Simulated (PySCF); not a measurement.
A molecule has these computed properties:

```
Item                                                                                                   Value
------------------------------------------------------------------------------------------------  ----------
mean static polarisability (r2SCAN/def2-TZVPD, PySCF; gas phase, geometry ωB97X-D3(BJ)/def2-SVP)  46.5 bohr³
orbital gap (r2SCAN/def2-TZVPD, PySCF; gas phase, geometry ωB97X-D3(BJ)/def2-SVP)                    6.20 eV
mean static polarisability (PBE/def2-TZVPD, PySCF; gas phase, geometry r2SCAN-D4/def2-SVP)        47.4 bohr³
highest occupied level (PBE0/def2-TZVPD, PySCF; gas phase, geometry r2SCAN-D4/def2-SVP)            -14.27 eV
highest occupied level (r2SCAN/def2-TZVPD, PySCF; gas phase, geometry ωB97X-D3(BJ)/def2-SVP)       -13.37 eV
orbital gap (PBE0/def2-TZVPD, PySCF; gas phase, geometry r2SCAN-D4/def2-SVP)                         7.69 eV
mean static polarisability (PBE0/def2-TZVPD, PySCF; gas phase, geometry r2SCAN-D4/def2-SVP)       45.8 bohr³
highest occupied level (PBE/def2-TZVPD, PySCF; gas phase, geometry r2SCAN-D4/def2-SVP)             -13.11 eV
orbital gap (PBE/def2-TZVPD, PySCF; gas phase, geometry r2SCAN-D4/def2-SVP)                          5.67 eV
```

**Question.** To which candidate do these values belong?
A. FGa (SMILES [F][Ga])
B. C2H6Ga+ (SMILES [CH3][Ga+][CH3])
C. COS (SMILES O=C=S)
D. HF2GaSe (SMILES [F][Ga]([F])[SeH])

**Answer.** B, C2H6Ga+ (SMILES [CH3][Ga+][CH3]). The others differ: HF2GaSe (SMILES [F][Ga]([F])[SeH]) has highest occupied level -7.01 eV (PBE/def2-TZVPD, PySCF; gas phase, geometry B3LYP-D3(BJ)/def2-SVP) and orbital gap 4.11 eV (PBE/def2-TZVPD, PySCF; gas phase, geometry B3LYP-D3(BJ)/def2-SVP); FGa (SMILES [F][Ga]) has highest occupied level -6.83 eV (PBE/def2-TZVPD, PySCF; gas phase, geometry B3LYP-D3(BJ)/def2-TZVPD) and highest occupied level -7.09 eV (r2SCAN/def2-TZVPD, PySCF; gas phase, geometry B3LYP-D3(BJ)/def2-TZVPD); COS (SMILES O=C=S) has highest occupied level -7.48 eV (PBE/def2-TZVPD, PySCF; gas phase, geometry B3LYP-D3(BJ)/def2-TZVP) and mean static polarisability 34.7 bohr³ (PBE/def2-TZVPD, PySCF; gas phase, geometry B3LYP-D3(BJ)/def2-TZVP).
